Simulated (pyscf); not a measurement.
Four-centre exchange: `[O]1[SiH2][O][SiH2]1` + `[F][CH2][F]` → `[F][SiH]1[O][SiH2][O]1` + `[CH3][F]`

Gas phase, singlet surface, charge 0. Bonds broken: Si1–H5, C10–F11. Bonds formed: Si1–F11, H5–C10. Single points on ωB97X-D3(BJ)/def2-SVP structures (PySCF, gas phase).

Transition state (Å):

```xyz
13

Si    -1.3927     0.6871     0.0612
O      0.0525     0.5393    -0.8628
Si    -0.3562    -1.0190    -1.3819
O     -1.7749    -0.9361    -0.5175
H     -1.1949     0.2254     1.5288
H     -2.6262     1.3972    -0.3427
H      0.6177    -2.0434    -0.9099
H     -0.5150    -1.1333    -2.8561
F      0.9277    -0.1280     2.0063
C      0.4762     1.0792     1.9778
F     -0.7414     2.1945     0.8180
H     -0.1023     1.3939     2.8486
H      1.1263     1.7535     1.4187
```

One imaginary mode, 647i cm⁻¹; descent along it reached the two sides named, in the forms told below.

```
bond     change  reactant side (Å)  saddle  product side
-------  ------  -----------------  ------  ------------
Si1–H5   breaks              1.478   1.551           3.3
C10–F11  breaks              1.369   2.018           3.2
Si1–F11   forms                2.7   1.808         1.615
H5–C10    forms                3.4   1.930         1.101
```

Electronic energies relative to the separated reactants (kcal/mol):

| level | barrier | reaction energy | reverse barrier |
|---|---|---|---|
| ωB97X-D3(BJ)/def2-TZVP | 59.8 | -48.7 | 108.5 |
| PBE/def2-TZVP | 51.9 | -47.3 | 99.2 |
| r²SCAN/def2-TZVP | 53.0 | -49.6 | 102.6 |
| B3LYP-D3(BJ)/def2-TZVP | 56.5 | -49.3 | 105.8 |
| PBE0-D3(BJ)/def2-TZVP | 57.9 | -48.0 | 105.8 |
| M06-2X/def2-TZVP | 62.3 | -50.5 | 112.8 |
| ωB97M-D3(BJ)/def2-TZVP | 58.1 | -49.7 | 107.8 |
| HF/def2-TZVP | 79.4 | -48.9 | 128.3 |

With ωB97M-D3(BJ)/def2-TZVP energies and thermal terms (ideal gas, 1 atm, RRHO with modes under 100 cm⁻¹ raised to 100, one conformer, R ln 2 for chiral ones without a mode under 150 cm⁻¹), in kcal/mol:

```json
[
 {"T (K)": "298", "ΔH‡": "57.4", "ΔG‡": "68.3", "ΔH": "-48.6", "ΔG": "-49.1"},
 {"T (K)": "600", "ΔH‡": "58.3", "ΔG‡": "78.9", "ΔH": "-48.5", "ΔG": "-49.7"},
 {"T (K)": "900", "ΔH‡": "59.2", "ΔG‡": "89.0", "ΔH": "-48.5", "ΔG": "-50.3"},
 {"T (K)": "1200", "ΔH‡": "60.0", "ΔG‡": "98.8", "ΔH": "-48.7", "ΔG": "-50.9"}
]
```

On the reactant side the descent ends in a complex of the two molecules (not fully relaxed), 4.4 kcal/mol under the separated species and 64.2 kcal/mol under the saddle at ωB97X-D3(BJ)/def2-TZVP. On the product side the descent ends in a complex of the two molecules (not fully relaxed), 2.6 kcal/mol under the separated species and 111.1 kcal/mol under the saddle at ωB97X-D3(BJ)/def2-TZVP. Both four-membered Si₂O₂ rings are closed by Si–O bonds; the short Si–Si distance across them comes from the ring's shape and is no dative bond. One saddle was located; it need not be the lowest between these sides.
